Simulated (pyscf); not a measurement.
water (H₂O) + HO–TiH(OH)–OH → HO–Ti(OH)(OH)–OH + hydrogen (H₂), a four-centre exchange (singlet surface; H–O, H–Ti broken, O–Ti, H–H formed). Optimised with ωB97X-D3(BJ)/def2-SVP in PySCF. Energies in eV from the separated reactants.

Small-basis levels: PySCF, no dispersion term, spherical d functions. AM1 to PM7: differences of heats of formation from MOPAC, which are fitted to 298 K values and so differ in kind from electronic energies by zero-point and thermal terms. GFN2-xTB: tblite. Cost: rough CPU time at the saddle relative to B3LYP/6-31G*+LANL2DZ, from one job on a shared machine.

```csv
level,barrier,reaction energy,cost
HF/STO-3G,0.34,-2.01,0.04
HF/3-21G,0.27,-1.78,0.08
MP2/6-31G*+LANL2DZ,0.07,-2.04,0.1
SVWN5/6-31G*+LANL2DZ,-0.73,-1.74,1
B3LYP/STO-3G,-1.05,-2.65,0.5
B3LYP/3-21G,-0.83,-2.16,0.7
B3LYP/def2-SVP,-0.04,-1.40,1
GFN2-xTB,0.94,+0.21,–
PM7,0.81,-1.84,–
ωB97M-D3(BJ)/def2-TZVP,0.23,-1.21,–
```

Against the last row the barrier runs from -1.27 (B3LYP/STO-3G) to +0.71 eV (GFN2-xTB). At SVWN5/6-31G*+LANL2DZ, B3LYP/STO-3G, B3LYP/3-21G, B3LYP/def2-SVP this geometry lies under one side, so the entry may be no barrier of that level: it is a single point on another level's saddle. ωB97M-D3(BJ)/def2-TZVP has limits of its own. On the reactant side the descent ends in an adduct with a O–Ti contact (not fully relaxed), 0.50 eV under the separated species and 0.63 eV under the saddle at ωB97X-D3(BJ)/def2-TZVP. What is counted as formed (O–Ti) is already present as a longer contact in the reactant adduct; forming that adduct is a step of its own. At the saddle there is also a short H–Ti contact that neither side keeps. At ωB97X-D3(BJ)/def2-TZVP the barrier from the zero used here is 0.13 eV. This is the saddle that the search found; another between the same sides may lie lower.
